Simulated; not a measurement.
A run for the program: R-B3LYP/def2-TZVPPD on CH6Si (SMILES C[SiH3]) with ghost functions, monomers drawn apart or pushed together. Files ending in .json are basis or fitting sets from the Basis Set Exchange.

Input:
```yaml
crystal:
  periodic: [false, false, false]
  atoms:
    - {symbol: C, position_ang: [1.03835633, -0.94985145, 3.19892820]}
    - {symbol: Si, position_ang: [-0.36493875, 0.28969776, 3.16039151]}
    - {symbol: H, position_ang: [1.90333693, -0.54117601, 3.72458572]}
    - {symbol: H, position_ang: [1.34111118, -1.20621849, 2.18353170]}
    - {symbol: H, position_ang: [0.73416056, -1.86500754, 3.71031566]}
    - {symbol: H, position_ang: [-0.78572823, 0.64549991, 4.53968206]}
    - {symbol: H, position_ang: [-1.54906790, -0.25990784, 2.45568795]}
    - {symbol: H, position_ang: [0.04087617, 1.54163970, 2.47587267]}
basis:
  gaussian:
    orbitals: def2-TZVPPD.json
    ghost_atoms:
      - {symbol: C, position_ang: [-0.68172058, 0.49251266, -0.30165832]}
      - {symbol: F, position_ang: [0.31605755, -0.27142533, 0.29945556]}
      - {symbol: H, position_ang: [-0.48880645, 0.53151060, -1.37406917]}
      - {symbol: H, position_ang: [-1.64547436, 0.02295301, -0.10493167]}
      - {symbol: H, position_ang: [-0.65735704, 1.49457292, 0.12639161]}
hamiltonian:
  xc: {name: B3LYP}
scf: {lower_state_search: off}
```

It printed:

```
WARN dft: RAYON_NUM_THREADS=1 ignored (pool sized by the plan → 1); use --threads N
Functional definition: B3LYP
these checks for a lower state are left out or cut short: stability, starts, cluster_reference, orbital_swaps, neighbouring_geometries, increment
integrals: 0.27 GiB planned
1347 factors; their error is unknown
mean field: 1.45 GiB planned
mean field evaluation 1: about -9008.0910 eV, gradient 5.2e1 eV
mean field evaluation 2: about -9004.3169 eV, gradient 5.9e1 eV
mean field evaluation 4: about -9014.1066 eV, gradient 9.5e-1 eV
mean field evaluation 8: about -9014.1062 eV, gradient 1.3e-2 eV
mean field evaluation 16: about -9014.1062 eV, gradient 1.1e-5 eV
mean field -9014.10617048 eV, -331.2622917846 hartree, gradient 2.0e-6 eV, S^2 0.000000; 0 other end points of the search recorded, 0 dependent functions left out
reference -9014.10643771 eV, -331.2623016051 hartree; 13, 13 occupied and 302, 302 virtual orbitals, 1347 factors
Total energy: -9014.10643771 eV, -331.2623016051 hartree
Checks for a lower state left out: stability, starts, cluster_reference, orbital_swaps, neighbouring_geometries, increment
```

The calculation finished and met its thresholds.

Cost: about 8 core-seconds (a rough figure).
